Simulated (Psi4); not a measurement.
**wB97X/aug-cc-pVTZ run of NO+ (SMILES N#[O+])**

What is the energy change on altering one bond length of NO+ at wB97X/aug-cc-pVTZ? 

The results are computed with Psi4 1.11.

## (1) The molecule

NO+ has 2 atoms, charge +1, and is taken as a singlet. SMILES: `N#[O+]`. Geometry: the measured bond length.

Bond lengths: N1–O2 1.063 Å.

## (2) Energy and forces at wB97X/aug-cc-pVTZ

job.py

```python
import psi4

psi4.set_memory('1600 MB')
psi4.set_num_threads(1)
psi4.core.set_output_file('run.log', False)

m = psi4.geometry("""
1 1
N
O 1 1.06322
symmetry c1
no_reorient
no_com
""")

psi4.set_options({
    'basis': 'aug-cc-pVTZ',
    'puream': True,
    'e_convergence': 1e-09,
    'd_convergence': 1e-08,
    'scf_type': 'pk',
    'dft_radial_points': 99,
    'dft_spherical_points': 590,
})

e_tot, wfn = psi4.gradient("wb97x", molecule=m, return_wfn=True)
print('gradient / Eh bohr^-1')
print(e_tot.np.round(6))
print(f'energy = {wfn.energy():.10f} Eh')
```

Launch:

```bash
$ python job.py
```

run.log:

```text
[...]
  Running in c1 symmetry.
[...]
  Nuclear repulsion =   27.871864522413055
[...]
  Multiplicity = 1
[...]
  Nalpha       = 7
  Nbeta        = 7
[...]
    Number of basis functions: 92
[...]
   @RKS iter   1:  -129.52989028063365   -9.75579e-04   2.53519e-03 ADIIS/DIIS
[...]
   @RKS iter   9:  -129.56225611441164   -3.43903e-12   1.84180e-09 DIIS
[...]
    Orbital Energies [Eh]
    ---------------------
    Doubly Occupied:
       1A    -19.829644     2A    -15.030416     3A     -1.897936
       4A     -1.209171     5A     -1.093056     6A     -1.093056
       7A     -1.026567
[...]
  @RKS Final Energy:  -129.56225611441164
   => Energetics <=
    Nuclear Repulsion Energy =             27.8718645224130555
    One-Electron Energy =                -225.2146131624810721
    Two-Electron Energy =                  78.5975462574804880
    DFT Exchange-Correlation Energy =     -10.8170537318241227
    Empirical Dispersion Energy =           0.0000000000000000
    VV10 Nonlocal Energy =                  0.0000000000000000
    Total Energy =                       -129.5622561144116389
[...]
 Multipole Moments:
 ------------------------------------------------------------------------------------
     Multipole            Electronic (a.u.)      Nuclear  (a.u.)        Total (a.u.)
 ------------------------------------------------------------------------------------
 L = 1.  Multiply by 2.5417464519 to convert [e a0] to [Debye]
 Dipole X            :         -0.0000000            0.0000000           -0.0000000
 Dipole Y            :         -0.0000000            0.0000000           -0.0000000
 Dipole Z            :         -0.1567548            0.0040314           -0.1527234
 Magnitude           :                                                    0.1527234
[...]
  -Total Gradient:
     Atom            X                  Y                   Z
    ------   -----------------  -----------------  -----------------
       1       -0.000000000000     0.000000000000    -0.028984742005
       2       -0.000000000000    -0.000000000000     0.028980035162
[...]
```

On the terminal:

```text
gradient / Eh bohr^-1
[[-0.        0.       -0.028985]
 [-0.       -0.        0.02898 ]]
energy = -129.5622561144 Eh
```

Wall time 11 s (1 thread of Intel Xeon 6975P-C (Granite Rapids), shared host); peak memory 0.73 GiB.

## (3) The distorted shape: a single-point energy at wB97X/aug-cc-pVTZ

job.json

```json
{
 "schema_name": "qcschema_input",
 "schema_version": 1,
 "molecule": {
  "schema_name": "qcschema_molecule",
  "schema_version": 2,
  "symbols": ["N", "O"],
  "geometry": [0.0, 0.0, -0.30137352, 0.0, 0.0, 2.00919461],
  "molecular_charge": 1,
  "molecular_multiplicity": 1,
  "fix_symmetry": "c1",
  "fix_com": true,
  "fix_orientation": true
 },
 "driver": "energy",
 "model": {
  "method": "wb97x",
  "basis": "aug-cc-pVTZ"
 },
 "keywords": {
  "puream": true,
  "e_convergence": 1e-09,
  "d_convergence": 1e-08,
  "scf_type": "pk",
  "dft_radial_points": 99,
  "dft_spherical_points": 590,
  "scf_properties": ["QUADRUPOLE", "DIPOLE", "LOWDIN_CHARGES"]
 }
}
```

Launch:

```bash
$ psi4 --qcschema job.json -n 1 --memory 1600MB
```

stdout:

```text
[...]
  Running in c1 symmetry.
[...]
  Nuclear repulsion =   24.236463436375711
[...]
  Multiplicity = 1
[...]
  Nalpha       = 7
  Nbeta        = 7
[...]
    Number of basis functions: 92
[...]
   @RKS iter   1:  -129.44803265498120   -3.01581e-01   3.39357e-03 DIIS/ADIIS
[...]
   @RKS iter   9:  -129.50093656915203   -4.16378e-11   8.90484e-09 DIIS
[...]
    Orbital Energies [Eh]
    ---------------------
    Doubly Occupied:
       1A    -19.829483     2A    -15.069135     3A     -1.763032
       4A     -1.232322     5A     -1.014755     6A     -1.014755
       7A     -1.010614
[...]
  @RKS Final Energy:  -129.50093656915203
   => Energetics <=
    Nuclear Repulsion Energy =             24.2364634363757112
    One-Electron Energy =                -218.4050997803075802
    Two-Electron Energy =                  75.3409090841406339
    DFT Exchange-Correlation Energy =     -10.6732093093607929
    Empirical Dispersion Energy =           0.0000000000000000
    VV10 Nonlocal Energy =                  0.0000000000000000
    Total Energy =                       -129.5009365691520316
[...]
 Multipole Moments:
 ------------------------------------------------------------------------------------
     Multipole            Electronic (a.u.)      Nuclear  (a.u.)        Total (a.u.)
 ------------------------------------------------------------------------------------
 L = 1.  Multiply by 2.5417464519 to convert [e a0] to [Debye]
 Dipole X            :         -0.0000000            0.0000000           -0.0000000
 Dipole Y            :          0.0000000            0.0000000            0.0000000
 Dipole Z            :        -13.3315100           13.9639422            0.6324323
 Magnitude           :                                                    0.6324323
 L = 2.  Multiply by 1.3450342976 to convert [e a0^2] to [Debye ang]
 Quadrupole XX       :         -6.0326927            0.0000000           -6.0326927
 Quadrupole XY       :         -0.0000000            0.0000000           -0.0000000
[...]
```

The result, in JSON:

```text
{
 "driver": "energy",
 "model": {
  "method": "wb97x",
  "basis": "aug-cc-pVTZ"
 },
 "success": true,
 "return_result": -129.50093656915203,
 "properties": {
  "calcinfo_nbasis": 92,
  "calcinfo_nmo": 92,
  "calcinfo_nalpha": 7,
  "calcinfo_nbeta": 7,
  "calcinfo_natom": 2,
  "nuclear_repulsion_energy": 24.23646343637571,
  "return_energy": -129.50093656915203,
  "scf_one_electron_energy": -218.40509978030758,
  "scf_two_electron_energy": 75.34090908414063,
  "scf_xc_energy": -10.673209309360793,
  "scf_dipole_moment": [-1.7601658650534322e-15, 2.1134011590909954e-15, 0.6324322835203802],
  "scf_total_energy": -129.50093656915203,
  "scf_iterations": 9
 }
}
```

It took 5.1 s on 1 thread of Intel Xeon 6975P-C (Granite Rapids), shared host; peak memory 0.73 GiB.

## (4) Outcome

At wB97X/aug-cc-pVTZ:

| quantity | value |
| --- | --- |
| first shape: total energy | -129.56226 Eh |
| first shape: HOMO energy | -27.93 eV |
| first shape: LUMO energy | -10.33 eV |
| first shape: HOMO–LUMO gap | 17.60 eV |
| first shape: largest force on an atom | 1.490 eV/Å |
| distorted shape: total energy | -129.50094 Eh |
| distorted shape: HOMO energy | -27.50 eV |
| distorted shape: LUMO energy | -12.04 eV |
| distorted shape: HOMO–LUMO gap | 15.46 eV |
| energy change with the N1–O2 bond stretched from 1.063 to 1.223 Å | 1.669 eV |

In words: With the N1–O2 bond stretched from 1.063 to 1.223 Å the energy rises by 1.67 eV (38 kcal/mol). The first shape isn't relaxed at this level, so the change isn't measured from a minimum. The largest force (first shape) is 1.49 eV/Å: the shape isn't a stationary point for this species at this level.
